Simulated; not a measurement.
# C5HO: the cost of one run

Program: an electronic-structure code. Level of theory: the levels named in each step. These are calculated values, not measurements.

**1. The starting structure**

Bond lengths: C1–C2 1.223 Å, C2–C3 1.316 Å, C3–C4 1.261 Å, C4–C5 1.281 Å, C5–O6 1.171 Å, C1–H7 1.048 Å. Angles: C1–C2–C3 180.0°, C2–C1–H7 180.0°, C2–C3–C4 180.0°, C3–C4–C5 180.0°, C4–C5–O6 180.0°.

As a file:

```xyz
7

C     0.0000    0.0000   -2.5505
C     0.0000    0.0000   -1.3270
C     0.0000    0.0000   -0.0106
C     0.0000    0.0000    1.2509
C     0.0000    0.0000    2.5324
O     0.0000    0.0000    3.7033
H     0.0000    0.0000   -3.5985
```

**2. A rough first relaxation, PBE-D4/def2-SVP**

This run stands in another session on the same molecule. It ended at:

```xyz
7

C     0.0000    0.0000   -2.5896
C     0.0000    0.0000   -1.3395
C     0.0000    0.0000   -0.0094
C     0.0000    0.0000    1.2726
C     0.0000    0.0000    2.5755
O     0.0000    0.0000    3.7610
H     0.0000    0.0000   -3.6705
```

**3. Relaxation, HF/STO-3G**

input.yaml

```yaml
crystal:
  periodic: [false, false, false]
  atoms:
    - { symbol: C, position_ang: [0.0, 0.0, -2.58960087] }
    - { symbol: C, position_ang: [0.0, 0.0, -1.33947709] }
    - { symbol: C, position_ang: [0.0, 0.0, -0.00941928] }
    - { symbol: C, position_ang: [0.0, 0.0, 1.27259653] }
    - { symbol: C, position_ang: [0.0, 0.0, 2.57548928] }
    - { symbol: O, position_ang: [0.0, 0.0, 3.76095137] }
    - { symbol: H, position_ang: [0.0, 0.0, -3.67052994] }
magnetization:
  spin_polarized: true
  initial_magnetization: 1
basis:
  gaussian: { orbitals: STO-3G }
hamiltonian:
  xc: hf
relax:
  f_tol: 0.002
  max_steps: 150
```

Command:

```console
> dft run input.yaml --threads 2 --pin off --max-ram 5120MiB --backend cpu --events-out ev --progress --plain --runs-dir out
```

What time and memory should one allow on 2 threads of AMD EPYC (Zen 3), shared host?

About 6 s, with a peak of 0.1 GiB.
